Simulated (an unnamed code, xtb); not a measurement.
# C4H5NO: 12 structures ranked

12 gas-phase structures of C4H5NO, from a drawn sample of its isomers (lower ones may exist). Each was relaxed with GFN2-xTB; where two conformers were screened, the lower at r2SCAN-D4/def2-SVP is listed:

A. `C[C@]1(C#N)CO1`, a singlet
B. `Cc1cnoc1`, a singlet
C. `[H]/N=C\C=C\C=O`, a singlet
D. `O=CC1=NCC1`, a singlet
E. `C=N/C=C\C=O`, a singlet
F. `Cc1ccno1`, a singlet
G. `C=NC1=COC1`, a singlet
H. `C=COCC#N`, a singlet
I. `C#CCC(N)=O`, a singlet
J. `C[C@H](C#N)C=O`, a singlet
K. `N#C[C@@H]1C[C@@H]1O`, a singlet
L. `Cc1ccon1`, a singlet

**Question.** Which do you expect lowest at r2SCAN-D4/def2-SVP, and how would the others follow?

**Answer.** Calculated order at r2SCAN-D4/def2-SVP: J (0.0), F (6.8), L (8.8), I (9.6), B (10.4), C (12.1), K (14.2), E (16.0), A (20.0), H (21.1), D (22.0), G (40.8) kcal/mol. Less than 1 kcal/mol parts L and I; I and B; H and D, so the order within those pairs means little.

Energies above the lowest of each column, in kcal/mol; the last columns are at B3LYP-D3(BJ)/def2-SVP geometries and were run for some of them only (a dash: not run or not comparable):

```json
{"structure": "J", "GFN2-xTB": "15.2", "HF/STO-3G": "8.5", "r2SCAN-D4/def2-SVP": "0.0", "B3LYP-D3(BJ)/def2-SVP": "0.0", "CCSD(T)/def2-SVP + ΔMP2/def2-TZVPP": "0.0"}
{"structure": "F", "GFN2-xTB": "0.0", "HF/STO-3G": "0.0", "r2SCAN-D4/def2-SVP": "6.8", "B3LYP-D3(BJ)/def2-SVP": "12.3", "CCSD(T)/def2-SVP + ΔMP2/def2-TZVPP": "16.7"}
{"structure": "L", "GFN2-xTB": "0.9", "HF/STO-3G": "2.2", "r2SCAN-D4/def2-SVP": "8.8", "B3LYP-D3(BJ)/def2-SVP": "13.3", "CCSD(T)/def2-SVP + ΔMP2/def2-TZVPP": "–"}
{"structure": "I", "GFN2-xTB": "16.3", "HF/STO-3G": "54.9", "r2SCAN-D4/def2-SVP": "9.6", "B3LYP-D3(BJ)/def2-SVP": "11.5", "CCSD(T)/def2-SVP + ΔMP2/def2-TZVPP": "14.6"}
{"structure": "B", "GFN2-xTB": "1.4", "HF/STO-3G": "2.9", "r2SCAN-D4/def2-SVP": "10.4", "B3LYP-D3(BJ)/def2-SVP": "15.6", "CCSD(T)/def2-SVP + ΔMP2/def2-TZVPP": "–"}
{"structure": "C", "GFN2-xTB": "29.6", "HF/STO-3G": "52.8", "r2SCAN-D4/def2-SVP": "12.1", "B3LYP-D3(BJ)/def2-SVP": "12.4", "CCSD(T)/def2-SVP + ΔMP2/def2-TZVPP": "–"}
{"structure": "K", "GFN2-xTB": "18.8", "HF/STO-3G": "23.8", "r2SCAN-D4/def2-SVP": "14.2", "B3LYP-D3(BJ)/def2-SVP": "–", "CCSD(T)/def2-SVP + ΔMP2/def2-TZVPP": "–"}
{"structure": "E", "GFN2-xTB": "26.9", "HF/STO-3G": "55.7", "r2SCAN-D4/def2-SVP": "16.0", "B3LYP-D3(BJ)/def2-SVP": "–", "CCSD(T)/def2-SVP + ΔMP2/def2-TZVPP": "–"}
{"structure": "A", "GFN2-xTB": "17.7", "HF/STO-3G": "14.1", "r2SCAN-D4/def2-SVP": "20.0", "B3LYP-D3(BJ)/def2-SVP": "–", "CCSD(T)/def2-SVP + ΔMP2/def2-TZVPP": "–"}
{"structure": "H", "GFN2-xTB": "26.0", "HF/STO-3G": "28.2", "r2SCAN-D4/def2-SVP": "21.1", "B3LYP-D3(BJ)/def2-SVP": "–", "CCSD(T)/def2-SVP + ΔMP2/def2-TZVPP": "–"}
{"structure": "D", "GFN2-xTB": "25.3", "HF/STO-3G": "33.6", "r2SCAN-D4/def2-SVP": "22.0", "B3LYP-D3(BJ)/def2-SVP": "–", "CCSD(T)/def2-SVP + ΔMP2/def2-TZVPP": "–"}
{"structure": "G", "GFN2-xTB": "28.8", "HF/STO-3G": "57.8", "r2SCAN-D4/def2-SVP": "40.8", "B3LYP-D3(BJ)/def2-SVP": "–", "CCSD(T)/def2-SVP + ΔMP2/def2-TZVPP": "–"}
```

CCSD(T)/def2-SVP + ΔMP2/def2-TZVPP puts J lowest of those it was run on; GFN2-xTB picks F, HF/STO-3G picks F. CCSD(T)/def2-SVP + ΔMP2/def2-TZVPP orders those it was run on as J (0.0), I (14.6), F (16.7) kcal/mol. Flexible structures stand in one conformer each, not always the lowest. Frequencies (B3LYP-D3(BJ)/def2-SVP) were run for F, I, J alone. The ΔMP2 step shifts differences by up to 5.0 kcal/mol, which makes them less sure. ΔMP2 is the change of the MP2 energy from the smaller to the larger basis.

Over these structures GFN2-xTB departs from r2SCAN-D4/def2-SVP by 8.1 kcal/mol on average once a common shift is removed. The r2SCAN-D4/def2-SVP energy: about 1.2 s on a shared host (unnamed code).

Hardware for the timed runs behind this: 2 threads of Intel Xeon Platinum 8375C (Ice Lake). The machines were shared, and the unnamed code was a development build.
